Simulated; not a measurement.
The gradient vanishes at this geometry of [C2H3]+ (point group C2v).

```xyz
5

C      0.6286    -0.1678    -0.0809
C     -0.5948    -0.1943    -0.1959
H      1.7107    -0.1428     0.0223
H     -0.0672     0.7205     0.5508
H     -1.6773    -0.2155    -0.2963
```
Charge +1, spin multiplicity 1.

Problem. Minimum or saddle, according to PBE-D3(BJ)/def2-TZVP, restricted?

Solution. Minimum. Harmonic wavenumbers (cm⁻¹): 526, 593, 741, 888, 1171, 1928 (the lowest ones). The finite-difference Hessian keeps the D3 coordination weights fixed.
